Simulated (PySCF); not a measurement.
# Nonlinear optical response: `C#Cc1cc1=O`, C5H2O

Geometry:
| atom | x (Å) | y (Å) | z (Å) |
| --- | --- | --- | --- |
| C1 | 2.359 | 0.081 | 0.187 |
| C2 | 1.161 | 0.077 | 0.048 |
| C3 | -0.208 | 0.007 | -0.035 |
| C4 | -1.351 | 0.407 | -0.656 |
| C5 | -1.494 | -0.499 | 0.418 |
| O6 | -2.119 | -1.183 | 1.165 |
| H7 | 3.404 | 0.103 | 0.287 |
| H8 | -1.744 | 1.017 | -1.438 |

Computed, not measured: PySCF 2.14.0, quadratic response CAM-B3LYP/def2-SVPD first hyperpolarisability, Taylor convention, gas phase. Geometry: GFN2-xTB.

**Question.** What is the first hyperpolarisability, and how does it disperse?

**Answer.** In au, Taylor convention; the vector part is βᵢ = ⅓ Σⱼ (βᵢⱼⱼ + βⱼᵢⱼ + βⱼⱼᵢ); β∥ is 3/5 of the vector part along the dipole, the dipole points from − to +:
| process | λ (nm) | β vector norm | β∥ | β HRS | depolarisation ratio |
| --- | --- | --- | --- | --- | --- |
| static β(0;0,0) | ∞ | 195.1 | -116.7 | 84.9 | 4.29 |
| second harmonic β(−2ω;ω,ω) | 1064 | 220.1 | -131.8 | 96.2 | 4.38 |
| Pockels β(−ω;ω,0) | 1064 | 202.9 | -121.4 | – | – |

**Question.** Which lowest excitations, dipole and polarisabilities go with it?

**Answer.** S1 3.60 eV (f = 0.000); S2 5.17 eV (f = 0.000); S3 5.23 eV (f = 0.112); dipole 4.45 D; isotropic α 60.2 au static, 61.0 au at 1064 nm, 63.7 au at 532 nm.

The PySCF run behind this (8 atoms in its input) took 14 s (wall time) on one thread of Arm Neoverse V1, with a peak memory of 0.56 GiB. The host was shared with other jobs, which can slow a run.
